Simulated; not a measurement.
Input (CAM-B3LYP/def2-TZVPD):

Input:
```yaml
crystal:
  periodic: [false, false, false]
  atoms:
    - {symbol: Br, position_ang: [0.00000000, 0.00000000, 0.00000000]}
basis:
  gaussian:
    orbitals: def2-TZVPD
hamiltonian:
  xc: {name: CAM-B3LYP}
total_charge: -1
scf: {lower_state_search: full}
```

End of the output:

```
integrals: 0.01 GiB planned
456 factors; their error is unknown
integrals: 0.04 GiB planned
85 factors; integrals over basis functions are off by at most 1.1e-4 eV
mean field: 0.14 GiB planned
mean field evaluation 1: about -70050.8806 eV, gradient 2.8e1 eV
mean field evaluation 2: about -70051.0930 eV, gradient 2.8e1 eV
mean field evaluation 4: about -70051.8932 eV, gradient 4.0e-2 eV
mean field evaluation 8: about -70052.1418 eV, gradient 3.2e-4 eV
mean field -70052.14175709 eV, -2574.3687265259 hartree, gradient 3.0e-5 eV, S^2 0.000000; 0 other end points of the search recorded, 0 dependent functions left out
reference -70052.14182791 eV, -2574.3687291285 hartree; 18, 18 occupied and 39, 39 virtual orbitals, 456 factors
Total energy: -70052.14182791 eV, -2574.3687291285 hartree
```
